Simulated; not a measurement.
Input (HSE06/def2-TZVPD):

Input:
```yaml
crystal:
  periodic: [false, false, false]
  atoms:
    - {symbol: C, position_ang: [-0.00606224, -0.08532816, -1.27779952]}
    - {symbol: C, position_ang: [-0.01196846, 0.00039183, -0.00961282]}
    - {symbol: H, position_ang: [0.06598111, 0.81576917, -1.88655018]}
    - {symbol: H, position_ang: [-0.09649583, -1.05817381, -1.76064226]}
    - {symbol: O, position_ang: [0.10755480, 0.07163896, 1.20502751]}
    - {symbol: H, position_ang: [-0.72173954, 0.17891092, 1.73144643]}
basis:
  gaussian:
    orbitals: def2-TZVPD
hamiltonian:
  xc: {name: HSE06}
total_charge: 1
output: {forces: true}
```

Output:

```
Functional definition: HSE06
integrals: 0.04 GiB planned
685 factors; their error is unknown
integrals: 0.07 GiB planned
96 factors; integrals over basis functions are off by at most 1.4e-6 eV
mean field: 0.46 GiB planned
mean field evaluation 1: about -4146.7253 eV, gradient 7.3e1 eV
mean field evaluation 2: about -4142.5977 eV, gradient 8.7e1 eV
mean field evaluation 4: about -4156.1873 eV, gradient 4.0e0 eV
mean field evaluation 8: about -4156.2293 eV, gradient 4.0e-1 eV
mean field evaluation 16: about -4156.2295 eV, gradient 5.0e-5 eV
mean field -4156.22946075 eV, -152.7386154890 hartree, gradient 5.0e-5 eV, S^2 0.000000; 0 other end points of the search recorded, 0 dependent functions left out
the calculation of the forces begins
reference -4156.22949464 eV, -152.7386167345 hartree; 11, 11 occupied and 130, 130 virtual orbitals, 685 factors
Total energy: -4156.22949464 eV, -152.7386167345 hartree
Atom 0 at    -0.006062    -0.085328    -1.277800 Å, force    -0.004867     0.007419     0.104147 eV/Å
Atom 1 at    -0.011968     0.000392    -0.009613 Å, force     0.009890     0.012519     0.199092 eV/Å
Atom 2 at     0.065981     0.815769    -1.886550 Å, force     0.003557     0.054539    -0.008376 eV/Å
Atom 3 at    -0.096496    -1.058174    -1.760642 Å, force    -0.005937    -0.054964    -0.001018 eV/Å
Atom 4 at     0.107555     0.071639     1.205028 Å, force    -0.079054    -0.006247    -0.194989 eV/Å
Atom 5 at    -0.721740     0.178911     1.731446 Å, force     0.076411    -0.013267    -0.098855 eV/Å
Dipole moment:    -0.328517     0.027135    -0.020062 e Å
```

It need not be the lowest isomer of its formula.
